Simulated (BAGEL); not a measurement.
# A workflow on C3H3NO (SMILES C#C/N=C/O), part 2 of 2

BAGEL 1.2.2. The steps go on from the part before.

## Step 4: Energy and gradient at RI-MP2/def2-SVPD (density fitting with tzvpp-jkfit, property dipole) (run 3)

The input, mp2.json:

```json
{ "bagel" : [

{
  "title" : "molecule",
  "basis" : "def2-svpd.json",
  "df_basis" : "tzvpp-jkfit",
  "angstrom" : true,
  "geometry" : [
    { "atom" : "C", "xyz" : [   -1.474700,    0.982100,    1.481600 ] },
    { "atom" : "C", "xyz" : [   -0.740000,    0.281700,    0.834800 ] },
    { "atom" : "N", "xyz" : [    0.047000,   -0.573800,    0.186500 ] },
    { "atom" : "C", "xyz" : [    0.715200,   -0.204900,   -0.826000 ] },
    { "atom" : "O", "xyz" : [    1.502400,   -1.043400,   -1.481700 ] },
    { "atom" : "H", "xyz" : [   -2.121000,    1.609300,    2.045900 ] },
    { "atom" : "H", "xyz" : [    0.720800,    0.796600,   -1.255600 ] },
    { "atom" : "H", "xyz" : [    1.442400,   -1.904500,   -1.041400 ] }
  ]
},
{
  "title" : "force",
  "method" : [
    { "title" : "mp2", "ncore" : 5 }
  ]
}

]}
```

The basis set def2-SVPD is read from a file made from the Basis Set Exchange's data (not shown).

Run with:

```bash
$ BAGEL_NUM_THREADS=1 BAGEL mp2.json > mp2.out
```

What it wrote:

```text
* using 1 threads per process

  ===============================================================
  ===============================================================

  *** Geometry ***

  { "atom" : "C", "xyz" : [     -2.786779,      1.855900,      2.799818 ] },
  { "atom" : "C", "xyz" : [     -1.398397,      0.532336,      1.577543 ] },
  { "atom" : "N", "xyz" : [      0.088817,     -1.084325,      0.352434 ] },
  { "atom" : "C", "xyz" : [      1.351532,     -0.387205,     -1.560914 ] },
  { "atom" : "O", "xyz" : [      2.839125,     -1.971740,     -2.800007 ] },
  { "atom" : "H", "xyz" : [     -4.008109,      3.041136,      3.866191 ] },
  { "atom" : "H", "xyz" : [      1.362115,      1.505356,     -2.372740 ] },
  { "atom" : "H", "xyz" : [      2.725741,     -3.598983,     -1.967961 ] },

  Number of auxiliary basis functions:      433

  Since a DF basis is specified, we compute 2- and 3-index integrals:
    o Being stored without compression. Storage requirement is 0.056 GB

  Number of basis functions:      127
  Number of electrons      :       36

    * METHOD: MOLECULE                             0.25

  The gradients will be computed analytically.

  *** RHF ***

  === Nuclear Repulsion ===
   143.2943672891

      * DIIS with orbital gradients will be used.

  === RHF iteration (def2-svpd.json) ===
      0       -244.19856679          0.01469453           0.08
      1       -244.35033081          0.00911234           0.07
      2       -244.40021263          0.00164294           0.07
      3       -244.40245792          0.00070708           0.07
      4       -244.40282495          0.00021288           0.08
      5       -244.40286598          0.00007560           0.08
      6       -244.40287498          0.00003171           0.08
      7       -244.40287730          0.00001525           0.07
      8       -244.40287762          0.00000697           0.07
      9       -244.40287771          0.00000321           0.07
     10       -244.40287774          0.00000216           0.07
     11       -244.40287774          0.00000090           0.08
     12       -244.40287775          0.00000050           0.07
     13       -244.40287775          0.00000026           0.07
     14       -244.40287775          0.00000011           0.06
     15       -244.40287775          0.00000005           0.07
     16       -244.40287775          0.00000003           0.07
     17       -244.40287775          0.00000001           0.08
     18       -244.40287775          0.00000001           0.07
    * SCF iteration converged.

    * Permanent dipole moment:
           (   -0.312549,    -0.067841,     0.429316) a.u.

  === DF-MP2 calculation ===

    * freezing 5 orbitals

      MP2 correlation energy:   -0.7523773539

    * Permanent dipole moment: MP2 unrelaxed
           (   -0.307642,    -0.055387,     0.417768) a.u.

  === Z-vector iteration ===

      0     0.00041762992050           0.03
      1     0.00011762511166           0.03
      2     0.00003834928827           0.03
      3     0.00001419968452           0.03
      4     0.00000578497082           0.03
      5     0.00000277717110           0.03
      6     0.00000121363729           0.03
      7     0.00000053076283           0.03
      8     0.00000017133385           0.03
      9     0.00000003938755           0.03
     10     0.00000001136430           0.03
     11     0.00000000460819           0.03

    * Permanent dipole moment: MP2 relaxed
           (   -0.230262,    -0.041438,     0.312657) a.u.

  * Nuclear energy gradient

    o Atom   0
        x          0.0278163662
        y         -0.0273088735
        z         -0.0241523807
    o Atom   1
        x         -0.0202354132
        y          0.0201657360
        z          0.0174383435
    o Atom   2
        x         -0.0009972760
        y          0.0137942934
        z         -0.0045325116
    o Atom   3
        x         -0.0027521682
        y         -0.0060854721
        z          0.0060866081
    o Atom   4
        x         -0.0081485565
        y          0.0043834638
        z          0.0085990823
    o Atom   5
        x          0.0039510461
        y         -0.0036782436
        z         -0.0035141469
    o Atom   6
        x          0.0002892606
        y         -0.0048493989
        z          0.0016805199
    o Atom   7
        x          0.0000767410
        y          0.0035784949
        z         -0.0016055146

    * METHOD: FORCE                                5.39

  ===============================================================
```

Run time: 6 s. Hardware: 1 thread of Arm Neoverse V1, shared host; peak memory 0.3 GiB.

Run 4 isn't shown in full; the table further down has it.

## Step 5: Energy and gradient at RI-MP2/def2-TZVPP (density fitting with tzvpp-jkfit, property dipole) (run 5)

The input, calc.json:

```json
{ "bagel" : [

{
  "title" : "molecule",
  "basis" : "tzvpp",
  "df_basis" : "tzvpp-jkfit",
  "angstrom" : true,
  "geometry" : [
    { "atom" : "C", "xyz" : [   -1.474700,    0.982100,    1.481600 ] },
    { "atom" : "C", "xyz" : [   -0.740000,    0.281700,    0.834800 ] },
    { "atom" : "N", "xyz" : [    0.047000,   -0.573800,    0.186500 ] },
    { "atom" : "C", "xyz" : [    0.715200,   -0.204900,   -0.826000 ] },
    { "atom" : "O", "xyz" : [    1.502400,   -1.043400,   -1.481700 ] },
    { "atom" : "H", "xyz" : [   -2.121000,    1.609300,    2.045900 ] },
    { "atom" : "H", "xyz" : [    0.720800,    0.796600,   -1.255600 ] },
    { "atom" : "H", "xyz" : [    1.442400,   -1.904500,   -1.041400 ] }
  ]
},
{
  "title" : "force",
  "method" : [
    {
      "title" : "mp2",
      "ncore" : 5
    }
  ]
}

]}
```

Run with:

```bash
$ BAGEL_NUM_THREADS=1 BAGEL calc.json > calc.out
```

What it wrote:

```text
* using 1 threads per process

  ===============================================================
  ===============================================================

  *** Geometry ***

  { "atom" : "C", "xyz" : [     -2.786779,      1.855900,      2.799818 ] },
  { "atom" : "C", "xyz" : [     -1.398397,      0.532336,      1.577543 ] },
  { "atom" : "N", "xyz" : [      0.088817,     -1.084325,      0.352434 ] },
  { "atom" : "C", "xyz" : [      1.351532,     -0.387205,     -1.560914 ] },
  { "atom" : "O", "xyz" : [      2.839125,     -1.971740,     -2.800007 ] },
  { "atom" : "H", "xyz" : [     -4.008109,      3.041136,      3.866191 ] },
  { "atom" : "H", "xyz" : [      1.362115,      1.505356,     -2.372740 ] },
  { "atom" : "H", "xyz" : [      2.725741,     -3.598983,     -1.967961 ] },

  Number of auxiliary basis functions:      433

  Since a DF basis is specified, we compute 2- and 3-index integrals:
    o Being stored without compression. Storage requirement is 0.134 GB

  Number of basis functions:      197
  Number of electrons      :       36

    * METHOD: MOLECULE                             0.44

  The gradients will be computed analytically.

  *** RHF ***

  === Nuclear Repulsion ===
   143.2943672891

      * DIIS with orbital gradients will be used.

  === RHF iteration (tzvpp) ===
      0       -244.45117596          0.01407681           0.16
      1       -244.62279639          0.00778004           0.15
      2       -244.67494996          0.00146207           0.15
      3       -244.67748747          0.00048346           0.15
      4       -244.67776507          0.00015550           0.15
      5       -244.67779683          0.00006626           0.15
      6       -244.67780563          0.00002952           0.14
      7       -244.67780865          0.00001272           0.14
      8       -244.67780898          0.00000623           0.15
      9       -244.67780911          0.00000291           0.15
     10       -244.67780913          0.00000184           0.15
     11       -244.67780914          0.00000076           0.17
     12       -244.67780914          0.00000044           0.15
     13       -244.67780914          0.00000023           0.15
     14       -244.67780914          0.00000008           0.14
     15       -244.67780914          0.00000003           0.15
     16       -244.67780914          0.00000002           0.15
     17       -244.67780914          0.00000001           0.17
    * SCF iteration converged.

    * Permanent dipole moment:
           (   -0.348380,    -0.051586,     0.468407) a.u.

  === DF-MP2 calculation ===

    * freezing 5 orbitals

      MP2 correlation energy:   -0.8872047033

    * Permanent dipole moment: MP2 unrelaxed
           (   -0.345392,    -0.035086,     0.457613) a.u.

  === Z-vector iteration ===

      0     0.00026680098665           0.08
      1     0.00007741253221           0.08
      2     0.00002942563693           0.08
      3     0.00001108942217           0.08
      4     0.00000428693504           0.08
      5     0.00000215946787           0.08
      6     0.00000088926411           0.08
      7     0.00000025194610           0.07
      8     0.00000007290649           0.07
      9     0.00000002420254           0.08
     10     0.00000000751988           0.08

    * Permanent dipole moment: MP2 relaxed
           (   -0.269211,    -0.010273,     0.349456) a.u.

  * Nuclear energy gradient

    o Atom   0
        x          0.0163214284
        y         -0.0156092907
        z         -0.0143457141
    o Atom   1
        x         -0.0085775113
        y          0.0054445261
        z          0.0086967379
    o Atom   2
        x         -0.0025729691
        y          0.0124890474
        z         -0.0019616472
    o Atom   3
        x          0.0017476136
        y         -0.0101176551
        z          0.0020168677
    o Atom   4
        x         -0.0063362324
        y          0.0052232940
        z          0.0059205365
    o Atom   5
        x         -0.0012877029
        y          0.0012776792
        z          0.0011139931
    o Atom   6
        x         -0.0000975545
        y          0.0023271725
        z         -0.0008505763
    o Atom   7
        x          0.0008029281
        y         -0.0010347734
        z         -0.0005901976

    * METHOD: FORCE                               11.49

  ===============================================================
```

It took 12 s on 1 thread of Arm Neoverse V1, shared host; peak memory 0.57 GiB.

## Step 6: All runs side by side

```
run                                                                  level  energy (Eh)  dipole moment (D)  correlation energy (mEh)  largest force (eV/Å)  wall time
  1  RI-MP2/def2-SV(P) (density fitting with tzvpp-jkfit, property dipole)  -245.073355               0.97                    -701.3                 2.014      3.3 s
  2    RI-MP2/def2-SVP (density fitting with tzvpp-jkfit, property dipole)  -245.109216               1.05                    -719.6                 2.141      3.6 s
  3   RI-MP2/def2-SVPD (density fitting with tzvpp-jkfit, property dipole)  -245.155255               0.99                    -752.4                 2.358        6 s
  4   RI-MP2/def2-TZVP (density fitting with tzvpp-jkfit, property dipole)  -245.555058               1.10                    -879.4                 1.289       10 s
  5  RI-MP2/def2-TZVPP (density fitting with tzvpp-jkfit, property dipole)  -245.565014               1.12                    -887.2                 1.376       12 s
```

Convergence of the total energy of singlet C3H3NO with the basis set, against the last point:

```
 basis set  from the last (mEh)  wall time
def2-SV(P)             +491.659      3.3 s
  def2-SVP             +455.798      3.6 s
 def2-SVPD             +409.759        6 s
 def2-TZVP               +9.956       10 s
def2-TZVPP               +0.000       12 s
```

Convergence of the dipole moment (of the density that the program reports) of singlet C3H3NO with the basis set, against the last point:

```
 basis set  from the last (D)  wall time
def2-SV(P)            -0.1540      3.3 s
  def2-SVP            -0.0744      3.6 s
 def2-SVPD            -0.1290        6 s
 def2-TZVP            -0.0196       10 s
def2-TZVPP            +0.0000       12 s
```

## Step 7: Results

The summary covers parts 1 to 2.

| quantity | value |
| --- | --- |
| run 5, RI-MP2/def2-TZVPP: total energy | -245.56501 Eh |
| run 5, RI-MP2/def2-TZVPP: dipole moment (of the density that the program reports) | 1.12 D |
| run 5, RI-MP2/def2-TZVPP: correlation energy (5 core orbitals frozen) | -887.2 mEh |
| run 5, RI-MP2/def2-TZVPP: largest force on an atom | 1.376 eV/Å |

**Reading.** The dipole moment (its size) runs from 0.97 D (RI-MP2/def2-SV(P)) to 1.12 D (RI-MP2/def2-TZVPP). All runs together took 36 s, the longest 12 s.
